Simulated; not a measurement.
Two isomers of C2H4OS: A = `CC(O)=S`, B = `C1OCS1`.

Calculated with an electronic-structure code (gas phase, PBE0-D4/def2-TZVP geometries, no zero-point term in ΔE). CCSD(T)/CBS is the MP2 limit (def2-TZVPP, def2-QZVPP) plus CCSD(T) − MP2 in def2-TZVPP, frozen cores. Functionals use def2-TZVPP. One conformer a species, not always the lowest.

A:

```xyz
8

C    -0.590   -0.198    0.752
C     0.363   -0.112   -0.387
O     0.428    1.128   -0.868
S     1.235   -1.341   -1.001
H    -1.581    0.128    0.422
H    -0.274    0.490    1.542
H    -0.642   -1.210    1.140
H     1.061    1.115   -1.601
```

B:

```xyz
8

C     0.688   -0.035    0.828
O    -0.068   -0.941    0.045
C    -0.691   -0.014   -0.826
S     0.116    1.446   -0.079
H     1.763   -0.213    0.741
H     0.385   -0.047    1.879
H    -0.414   -0.181   -1.871
H    -1.779   -0.015   -0.717
```

Q: Which is lower in electronic energy at CCSD(T)/CBS, and by how much? (Estimate.)

A: the program gave: A, by 139.7 kJ/mol.

Q: Give E(B) − E(A) in kJ/mol with CCSD/def2-TZVPP, PBE-D4, MP2/def2-TZVPP, HF/def2-TZVPP, BLYP-D4, CCSD(T)/def2-SVP, PBE0-D4. (Estimate.)

A: the program gave: CCSD/def2-TZVPP 134.3, PBE-D4 145.8, MP2/def2-TZVPP 144.8, HF/def2-TZVPP 138.3, BLYP-D4 156.8, CCSD(T)/def2-SVP 154.4, PBE0-D4 136.7. None reverses the order clearly.

Q: Does the order hold for the free energy at 298.15 K (harmonic terms from PBE0-D4)? (Best estimate.)

A: Computed: Yes: G(B) − G(A) = +143.9 kJ/mol, for one conformer each.

Largest T1 diagnostic: 0.017.

Leaving LDA and LC-ωPBE aside and taking each functional with its dispersion term where it has one, the values, not all of them listed here, spread over 29.0 kJ/mol, from ωB97X-V to BLYP-D4. From r2SCAN to r2SCAN0 (25 % exact exchange), in def2-TZVPP and without D4, E(B) − E(A) moves by −9.3 kJ/mol.

Wall-clock times of runs on species here (8 atoms): BLYP-D4/def2-TZVPP single point (2 runs), 1.4 to 2.1 s each; LC-wPBE/def2-TZVPP single point (2 runs), 1.6 to 2.6 s each; PBE0-D4/def2-TZVPP single point (2 runs), 1.7 to 2.6 s each; wB97X-V/def2-TZVPP single point (2 runs), 4.1 to 8 s each; PBE0-D4/def2-TZVP relaxation (2 runs), 11 to 24 s each; PBE0-D4/def2-TZVP vibrational analysis (2 runs), 35 to 98 s each. They ran on 2 threads of Arm Neoverse V1 or Intel Xeon Platinum 8581C. The hosts were shared, and the program was a development build.
